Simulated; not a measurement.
**Molecular dynamics of C₃H₃FO**

input.yaml

```yaml
crystal:
  periodic: [false, false, false]
  atoms:
    - { symbol: C, position_ang: [-0.713074, 0.034763, 0.848403] }
    - { symbol: C, position_ang: [0.261225, 0.170408, -0.333109] }
    - { symbol: C, position_ang: [0.717994, -0.562783, -1.552094] }
    - { symbol: F, position_ang: [2.026441, -0.962588, -1.509798] }
    - { symbol: O, position_ang: [0.679369, 1.286923, -0.910165] }
    - { symbol: H, position_ang: [-0.896626, 1.019574, 1.319703] }
    - { symbol: H, position_ang: [-0.308066, -0.668595, 1.602964] }
    - { symbol: H, position_ang: [-1.675164, -0.374702, 0.478295] }
basis:
  gaussian: { orbitals: STO-3G }
hamiltonian:
  xc: pbe
  dispersion: d4
md:
  timestep: 0.5
  n_steps: 250
  ensemble: nvt_langevin
  temperature: 700.0
  initial_velocities: maxwell_boltzmann
  seed: 650917
  friction: 0.05
```

Launched with:

```bash
$ dft run input.yaml --threads 1 --pin off --max-ram 2048MiB --backend cpu --events-out ev --progress --plain --runs-dir out
```

It starts from a relaxed structure.

Output, in part (step lines, the closing report, with atoms numbered from 0):

```
md step     0: t =     0.00 fs  T =   612.5 K  F+E_penalty+E_count = -7805.25582410 eV  E_kin = 0.633374 eV  (25 SCF iters)
[... lines left out ...]
Total energy: -7804.66270385 eV, -286.8160641760 hartree
Atom 0 at    -0.009119    -0.521823     1.057696 Å, force    -1.460160    -0.419100     1.721696 eV/Å
Atom 1 at     0.458699    -0.047814    -0.296766 Å, force     1.394584    -0.769883    -0.086654 eV/Å
Atom 2 at     0.926609    -1.180341    -1.209837 Å, force     0.261531    -0.322135    -1.007660 eV/Å
Atom 3 at     1.956441    -0.707790    -1.966158 Å, force     0.228498    -0.314118    -0.008582 eV/Å
Atom 4 at     0.246199     1.034227    -0.932860 Å, force    -0.812252     1.212151    -0.196460 eV/Å
Atom 5 at    -0.353297     0.280379     1.691327 Å, force     0.072290     1.552037     0.572846 eV/Å
Atom 6 at     0.804751    -1.033815     1.687968 Å, force    -1.348827    -0.195588    -1.307014 eV/Å
Atom 7 at    -1.025983    -1.025322     0.896625 Å, force     1.664337    -0.743364     0.311828 eV/Å
Dipole moment:     0.109130    -0.039169     0.214494 e Å
```

The steps, from the saved trajectory:

| time (fs) | T (K) | potential energy less start (eV) |
| --- | --- | --- |
| 0.0 | 612 | 0.000 |
| 4.0 | 591 | 0.201 |
| 8.0 | 535 | 0.351 |
| 12.0 | 407 | 0.602 |
| 16.0 | 565 | 0.351 |
| 20.0 | 447 | 0.292 |
| 24.0 | 669 | 0.317 |
| 28.0 | 799 | 0.277 |
| 32.0 | 606 | 0.403 |
| 36.0 | 716 | 0.402 |
| 40.0 | 873 | 0.545 |
| 44.0 | 679 | 0.744 |
| 48.0 | 600 | 0.424 |
| 52.0 | 523 | 0.425 |
| 56.0 | 470 | 0.471 |
| 60.0 | 350 | 0.387 |
| 64.0 | 754 | 0.200 |
| 68.0 | 570 | 0.562 |
| 72.0 | 789 | 0.588 |
| 76.0 | 785 | 0.521 |
| 80.0 | 885 | 0.708 |
| 84.0 | 976 | 0.795 |
| 88.0 | 865 | 0.997 |
| 92.0 | 797 | 0.897 |
| 96.0 | 1126 | 0.520 |
| 100.0 | 1063 | 0.611 |
| 104.0 | 680 | 0.709 |
| 108.0 | 950 | 0.410 |
| 112.0 | 484 | 0.505 |
| 116.0 | 442 | 0.709 |
| 120.0 | 766 | 0.441 |
| 124.0 | 867 | 0.602 |

All steps were run. The mean temperature of the second half is 13 % above the set value. A run of 0.12 ps of so small a system gives no equilibrium averages. Limits of this set-up: minimal basis.

The same pairs are bonded in the first frame and the last. Pairs count as bonded within 1.25 times the sum of covalent radii (0.12 Å more for H–H).

Last frame:

```xyz
8
Properties=species:S:1:pos:R:3
C -0.009 -0.522 1.058
C 0.459 -0.048 -0.297
C 0.927 -1.180 -1.210
F 1.956 -0.708 -1.966
O 0.246 1.034 -0.933
H -0.353 0.280 1.691
H 0.805 -1.034 1.688
H -1.026 -1.025 0.897
```

Run time: 5.4 min on 1 thread of Arm Neoverse V1, on a shared host, peak memory 0.08 GiB.
